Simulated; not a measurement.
## Cost against result

The pair of HCl (SMILES Cl, atoms 1–2) and CH3NO (SMILES NC=O, atoms 3–8), both closed shells, in one local arrangement (a lower one may exist), relaxed at PBE0-D4/def2-TZVP:

```
8
angstrom
Cl -0.2478 0.2886 -2.6128
H 0.5450 -0.1442 -1.6142
N -0.6755 0.2667 0.6787
C 0.5337 -0.2952 0.7311
O 1.2335 -0.5541 -0.2373
H -1.0776 0.5119 -0.2164
H -1.1911 0.4490 1.5200
H 0.8799 -0.5227 1.7508
```

Interaction energies are counterpoise-corrected; the time is that of the whole pair.

Computed with an electronic-structure code (basis: as named in each row); correlated methods freeze the cores. B3LYP uses VWN-RPA correlation. Extrapolation: Hartree–Fock as exp(−7.88 √X), correlation as X^−2.97.

Times are rough, for one single point on 4 threads of a shared host (Arm Neoverse V2).

The estimate by CCSD(T) at an estimated basis limit (MP2 extrapolated from triple and quadruple zeta, plus CCSD(T) − MP2 in triple zeta) is -0.441 eV.

```tsv
method	basis	time (s)	interaction energy (eV)	method less estimate
HF	STO-3G	under 1	-0.240	0.201
PBE-D4	STO-3G	under 1	-0.793	-0.353
SPW92	def2-SVP	under 1	-0.746	-0.305
B3LYP-D4	6-31G	under 1	-0.506	-0.066
PBE-D4	def2-SVP	under 1	-0.512	-0.071
PBE0-D4	def2-SVP	under 1	-0.510	-0.069
CCSD(T)	def2-SVP	1	-0.223	0.218
PBE-D4	def2-TZVPPD	1	-0.529	-0.088
revPBE-D4	def2-TZVPPD	1	-0.479	-0.038
BLYP-D4	def2-TZVPPD	2	-0.462	-0.021
PBE0-D4	def2-TZVPPD	2	-0.520	-0.079
B3LYP-D4	def2-TZVPPD	2	-0.475	-0.034
HSE06-D4	def2-TZVPPD	2	-0.519	-0.078
wB97M-V	def2-SVP	2	-0.432	0.008
r2SCAN-D4	def2-TZVPPD	3	-0.537	-0.097
B2PLYP	def2-TZVPPD	4	-0.405	0.036
wB97X-V	def2-TZVPPD	5	-0.457	-0.016
wB97M-V	def2-TZVPPD	6	-0.447	-0.007
B97M-V	def2-TZVPPD	6	-0.470	-0.030
MP2	def2-QZVPPD	10	-0.464	-0.023
CCSD(T)	def2-TZVPPD	63	-0.380	0.061
```

T1 diagnostic: at most 0.018.
